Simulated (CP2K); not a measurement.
# AlSiH5S (SMILES [AlH2][S][SiH3]): GFN2-xTB

What is the vertical electron affinity of AlSiH5S at GFN2-xTB? 

The results are computed with CP2K 2026.2.

3 further runs of the same task are left out: 1 that didn't finish, 2 set aside as unsound or not needed.

**1. The structure to begin with**

AlSiH5S: 8 atoms, total charge 0, spin state singlet. As SMILES, `[AlH2][S][SiH3]`. The shape comes from GFN2-xTB, which is rough for such elements, and wasn't checked as a minimum.

Bond lengths: Al1–S2 2.175 Å, S2–Si3 2.167 Å, Al1–H4 1.539 Å, Al1–H5 1.539 Å, Si3–H6 1.453 Å, Si3–H7 1.459 Å, Si3–H8 1.459 Å. Angles: Al1–S2–Si3 109.1°, S2–Al1–H4 121.3°, S2–Al1–H5 121.3°, S2–Si3–H6 101.7°, S2–Si3–H7 109.1°, S2–Si3–H8 109.1°, H4–Al1–H5 117.3°, H6–Si3–H7 112.9°, H6–Si3–H8 112.9°, H7–Si3–H8 110.6°.

**2. The energy at GFN2-xTB**

run.inp

```
&GLOBAL
    PROJECT run
    RUN_TYPE ENERGY
    PRINT_LEVEL MEDIUM
&END GLOBAL
&FORCE_EVAL
    METHOD Quickstep
    &DFT
        CHARGE 0
        MULTIPLICITY 1
        &QS
            METHOD XTB
            EPS_DEFAULT 1.0E-10
            &XTB
                GFN_TYPE TBLITE
                &TBLITE
                    METHOD GFN2
                &END TBLITE
                CHECK_ATOMIC_CHARGES F
            &END XTB
        &END QS
        &POISSON
            PERIODIC NONE
            POISSON_SOLVER ANALYTIC
        &END POISSON
        &SCF
            SCF_GUESS ATOMIC
            EPS_SCF 1.0E-07
            MAX_SCF 150
            ADDED_MOS 4
            &DIAGONALIZATION
                ALGORITHM STANDARD
            &END DIAGONALIZATION
            &MIXING
                METHOD DIRECT_P_MIXING
                ALPHA 0.4
            &END MIXING
            &SMEAR ON
                METHOD FERMI_DIRAC
                ELECTRONIC_TEMPERATURE [K] 300
            &END SMEAR
        &END SCF
        &PRINT
            &MOMENTS
                PERIODIC F
                REFERENCE COM
                MAX_MOMENT 1
            &END MOMENTS
            &MO ON
                ENERGIES T
                OCCUPATION_NUMBERS T
                NDIGITS 6
                &EACH
                    QS_SCF 0
                &END EACH
                ADD_LAST NUMERIC
            &END MO
            &HIRSHFELD OFF
            &END HIRSHFELD
        &END PRINT
    &END DFT
    &SUBSYS
        &CELL
            ABC [angstrom] 13.9 14.8 13.4
            PERIODIC NONE
        &END CELL
        &COORD
            UNIT bohr
            Al    -1.5324356     2.2677091    -2.4826844
            S      0.3870915    -1.3398725    -2.0451183
            Si     1.2674393    -1.9161823     1.9132343
            H     -4.4324282     2.4608769    -2.3707937
            H     -0.0505502     4.7134494    -3.0137730
            H      2.5457445    -4.3460866     1.8533678
            H     -1.0794494    -1.9722127     3.3602354
            H      2.8946258     0.1323186     2.7855508
        &END COORD
        &TOPOLOGY
            &CENTER_COORDINATES
            &END CENTER_COORDINATES
        &END TOPOLOGY
    &END SUBSYS
&END FORCE_EVAL
```

On the command line:

```
$ OMP_NUM_THREADS=1 cp2k.psmp run.inp > run.out
```

Log:

```text
CP2K| version string:                                       CP2K version 2026.2
[...]
 GLOBAL| Method name                                                        CP2K
[...]
 GLOBAL| Run type                                                         ENERGY
[...]
                             - Atoms:                                          8
[...]
                             - Spherical basis functions:                     32
[...]
 Number of electrons:                                                         18
[...]
  *** SCF run converged in    20 steps ***
[...]
  Fermi energy:                                                -0.27321777812461
[...]
 TB_DIPOLE| Moment [Debye]          0.73027658      -0.63667698       2.74189068
 TB_DIPOLE| Derivative [a.u.]       0.00000000       0.00000000       0.00000000
[...]
 ENERGY| Total FORCE_EVAL ( QS ) energy [hartree]             -8.652995346684293
[...]
```

It took 0.46 s on 1 thread of Arm Neoverse N1, shared host; peak memory 0.14 GiB.

**3. The doublet anion**

run.inp

```
&GLOBAL
 PROJECT_NAME run
 RUN_TYPE ENERGY
 PRINT_LEVEL MEDIUM
&END GLOBAL

&FORCE_EVAL
 METHOD QS
 &DFT
  CHARGE -1
  MULTIPLICITY 2
  UKS T
  &QS
   METHOD XTB
   EPS_DEFAULT 1.0E-10
   &XTB
    GFN_TYPE TBLITE
    &TBLITE
     METHOD GFN2
    &END TBLITE
    CHECK_ATOMIC_CHARGES F
   &END XTB
  &END QS
  &POISSON
   PERIODIC NONE
   POISSON_SOLVER ANALYTIC
  &END POISSON
  # self-consistent field
  &SCF
   SCF_GUESS ATOMIC
   EPS_SCF 1.0E-07
   MAX_SCF 150
   ADDED_MOS 8
   &DIAGONALIZATION
    ALGORITHM STANDARD
   &END DIAGONALIZATION
   &MIXING
    METHOD DIRECT_P_MIXING
    ALPHA 0.4
   &END MIXING
   &SMEAR ON
    METHOD FERMI_DIRAC
    ELECTRONIC_TEMPERATURE [K] 300
   &END SMEAR
  &END SCF
  &PRINT
   &MOMENTS
    PERIODIC F
    REFERENCE COM
    MAX_MOMENT 1
   &END MOMENTS
   &MO ON
    ENERGIES T
    OCCUPATION_NUMBERS T
    NDIGITS 6
    &EACH
     QS_SCF 0
    &END EACH
    ADD_LAST NUMERIC
   &END MO
   &HIRSHFELD OFF
   &END HIRSHFELD
  &END PRINT
 &END DFT
 &SUBSYS
  &CELL
   ABC 13.9 14.8 13.4
   PERIODIC NONE
  &END CELL
  &COORD
   UNIT bohr
   Al    -1.5324356     2.2677091    -2.4826844
   S      0.3870915    -1.3398725    -2.0451183
   Si     1.2674393    -1.9161823     1.9132343
   H     -4.4324282     2.4608769    -2.3707937
   H     -0.0505502     4.7134494    -3.0137730
   H      2.5457445    -4.3460866     1.8533678
   H     -1.0794494    -1.9722127     3.3602354
   H      2.8946258     0.1323186     2.7855508
  &END COORD
  &TOPOLOGY
   &CENTER_COORDINATES
   &END CENTER_COORDINATES
  &END TOPOLOGY
 &END SUBSYS
&END FORCE_EVAL
```

On the command line:

```
$ OMP_NUM_THREADS=1 cp2k.psmp run.inp > run.out
```

Log:

```text
CP2K| version string:                                       CP2K version 2026.2
[...]
 GLOBAL| Method name                                                        CP2K
[...]
 GLOBAL| Run type                                                         ENERGY
[...]
                             - Atoms:                                          8
[...]
                             - Spherical basis functions:                     32
[...]
 Number of electrons:                                                         10
[...]
  *** SCF run converged in    46 steps ***
[...]
  Fermi energy:                                                -0.04816529436025
[...]
 TB_DIPOLE| Moment [Debye]          1.66450828      -2.47987145       2.61907839
 TB_DIPOLE| Derivative [a.u.]       0.00000000       0.00000000       0.00000000
[...]
 ENERGY| Total FORCE_EVAL ( QS ) energy [hartree]             -8.799140768084294
[...]
```

Wall time 0.63 s (1 thread of Arm Neoverse N1, shared host); peak memory 0.14 GiB.

**4. Summary of results**

At GFN2-xTB:

| quantity | value |
| --- | --- |
| singlet AlSiH5S: total energy | -8.65300 Eh |
| singlet AlSiH5S: dipole moment (from atomic charges alone) | 2.91 D |
| singlet AlSiH5S: HOMO energy | -10.67 eV |
| singlet AlSiH5S: LUMO energy | -6.54 eV |
| singlet AlSiH5S: HOMO–LUMO gap | 4.13 eV |
| doublet anion: total energy | -8.79914 Eh |
| doublet anion: HOMO energy (highest over α and β) | -1.44 eV |
| doublet anion: LUMO energy (lowest over α and β) | -1.18 eV |
| vertical electron affinity (to the doublet anion) | 3.977 eV |

What this shows: At fixed nuclei the extra electron is bound by 3.98 eV (92 kcal/mol). A minimal valence basis can't be trusted even for the sign of an electron affinity. No empirical shift is applied, and without it xTB methods put this difference several eV too high. The dipole (singlet AlSiH5S) comes from point charges on the atoms alone, without atomic dipoles, so it is partial.
